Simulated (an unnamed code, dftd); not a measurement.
Species: O₃, charge 0, singlet. O3 (ozone, SMILES [O+]([O-])=O).
B3LYP-D3(BJ)/def2-TZVP minimum from the unnamed code:
```
O
O 1 1.2535
O 1 1.2535 2 118.30
```

Wanted: enthalpy of formation at 298 K (by atomisation, with harmonic B3LYP-D3(BJ) thermal terms and the atoms' measured values of the G2/97 table; no spin-orbit terms), in kcal/mol. Open shells are spin-unrestricted; no spin-orbit coupling. Correlated methods leave the cores frozen. No relativity. CBS(X,Y): correlation extrapolated as X^-3, Hartree-Fock from the larger set (Q,5: extrapolated as (X+1)exp(-9√X)). A bracket is a step between two methods taken in the basis named. The T1 diagnostic of O3 (O=[O+][O-], singlet) reaches 0.026 in the sets run. The restricted determinant of O3 (O=[O+][O-], singlet) is unstable towards broken spin symmetry in at least one set run.

Measured: 33.9 kcal/mol, 141.7 kJ/mol (Active Thermochemical Tables 1.112 (ions: stationary electron), as tabulated in the package chemicals); atomic spin-orbit terms, which the calculations lack, would raise the computed values.

```tsv
level	program	enthalpy of formation at 298 K (kcal/mol)	error against that value
HF/cc-pV5Z	unnamed code	235.2	201.3
PBE-D3(BJ)/def2-TZVPD	unnamed code + dftd3	-3.8	-37.7
r2SCAN-D3(BJ)/def2-TZVPD	unnamed code + dftd3	29.2	-4.7
B3LYP-D3(BJ)/def2-TZVPD	unnamed code + dftd3	39.9	6.0
CCSDT(Q)/cc-pVDZ	unnamed code	65.4	31.5
CCSDTQ/cc-pVDZ	unnamed code	66.3	32.4
CCSD(T)/CBS(cc-pVQZ,cc-pV5Z) + [CCSDT(Q) - CCSD(T)]/cc-pVTZ	unnamed code	33.7	-0.2
CCSD(T)/CBS(cc-pVQZ,cc-pV5Z) + [CCSDT(Q) - CCSD(T)]/cc-pVTZ + [CCSDTQ - CCSDT(Q)]/cc-pVDZ	unnamed code	34.5	0.6
```
